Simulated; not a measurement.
A run for the program: U-r2SCAN/cc-pVTZ on Li2, a point of a bond scan (R = 2.722 Å).

Input:
```yaml
crystal:
  periodic: [false, false, false]
  atoms:
    - {symbol: Li, position_ang: [-0.00000000, -0.00000000, -1.36104515]}
    - {symbol: Li, position_ang: [0.00000000, 0.00000000, 1.36104515]}
basis:
  gaussian:
    orbitals: cc-pVTZ
hamiltonian:
  xc: {name: r2SCAN}
magnetization: {spin_polarized: true, initial_magnetization: 0}
```

The head of its log:

```
WARN dft: RAYON_NUM_THREADS=2 ignored (pool sized by the plan → 2); use --threads N
Functional definition: r2SCAN
integrals: 0.01 GiB planned
256 factors; their error is unknown
mean field: 0.16 GiB planned
mean field evaluation 1: about -407.6595 eV, gradient 2.9e0 eV
mean field evaluation 2: about -407.7832 eV, gradient 1.6e0 eV
```

Question: What total energy does the run end on?

Answer: -14.9876 hartree.
